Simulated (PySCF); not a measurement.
`C#C/C=C(/F)Cl`. Theory: PBE0-D3(BJ)/def2-SVP geometry optimisation, gas phase in PySCF 2.14.0.

```
atom  x, y, z in Å
C1     2.1596    0.1195    0.2203
C2     0.9937   -0.2057    0.3071
C3    -0.3572   -0.6119    0.4049
C4    -1.4001    0.2298    0.4723
F5    -2.6349   -0.2165    0.5503
Cl6   -1.3006    1.9312    0.4633
H7     3.1908    0.4086    0.1359
H8    -0.5980   -1.6793    0.4244
```

Q: What is the longest distance between nuclei?

A: F5···H7, 5.87 Å; the next longest distance is 4.82 Å.

Q: Work out the bond lengths C1–H7, C2–C3, C3=C4, C3–H8, C4–F5, C4–Cl6 in Å.

A: For C1–H7 the difference vector is (1.0312, 0.2891, -0.0844) Å, of length 1.0743 Å. C1–H7 1.074; C2–C3 1.414; C3=C4 1.342; C3–H8 1.094; C4–F5 1.315; C4–Cl6 1.704 Å.

Q: How far apart are these pairs, which share no bond: C1···H8, C2···C4, C2···H8, C4···H7, C4···H8, F5···H8?

A: C1···H8 3.299 Å (3 bonds apart); C2···C4 2.439 Å (2 bonds apart); C2···H8 2.172 Å (2 bonds apart); C4···H7 4.607 Å (4 bonds apart); C4···H8 2.071 Å (2 bonds apart); F5···H8 2.511 Å (3 bonds apart).

Q: Where is the centre of mass (commonest isotopes), and what is the radius of gyration?

A: Mass 103.983 u; centre at (-0.733, 0.544, 0.424) Å; Rg = √(Σ m r²/M) = 1.833 Å. As Ia + Ib + Ic = 2 Σ m r², the three principal moments sum to 698.6 u·Å².

Q: How far are the heavy atoms from their best plane (unweighted least squares)?

A: 0.004 Å rms; none is more than 0.006 Å off.

Q: What are the angles C2–C1–H7, C1–C2–C3, C2–C3–C4, C2–C3–H8, C4–C3–H8, F5–C4–Cl6, C3–C4–Cl6, C3–C4–F5?

A: From the scalar product of the two bond vectors; for C2–C1–H7 it is -1.3036 Å² over 1.2135 × 1.0743 Å², cos θ = -0.999974. C2–C1–H7 179.6°; C1–C2–C3 178.8°; C2–C3–C4 124.5°; C2–C3–H8 119.4°; C4–C3–H8 116.1°; F5–C4–Cl6 113.2°; C3–C4–Cl6 125.5°; C3–C4–F5 121.3°.

Q: What is the repulsion energy of the bare nuclei, Σ ZA·ZB/RAB?

A: 246.09 Eh over 28 pairs, with full nuclear charges and distances in bohr; the largest single term is 32.00 Eh (F5 with Cl6).

Q: Give the dihedral angles H8–C3–C4–Cl6, H8–C3–C4–F5, C2–C3–C4–F5, C2–C3–C4–Cl6.

A: H8–C3–C4–Cl6 180° (antiperiplanar); H8–C3–C4–F5 0° (synperiplanar); C2–C3–C4–F5 179° (antiperiplanar); C2–C3–C4–Cl6 0° (synperiplanar). Dihedral signs follow IUPAC: positive where, seen along the central bond, the front bond turns clockwise onto the rear one.

Q: Write the matrix of distances between heavy atoms (Å, lower triangle).

A: 
```
C1    0.000
C2    1.214  0.000
C3    2.627  1.414  0.000
C4    3.570  2.439  1.342  0.000
F5    4.818  3.637  2.316  1.315  0.000
Cl6   3.913  3.139  2.713  1.704  2.530  0.000
```

Whether it is a minimum is left open (no frequencies).

Time and hardware: the PBE0-D3(BJ)/def2-SVP geometry optimisation behind this (8 atoms in its input) took 20 s of wall time on one thread of Arm Neoverse V2, with a peak memory of 0.4 GiB. The host was shared with other jobs.
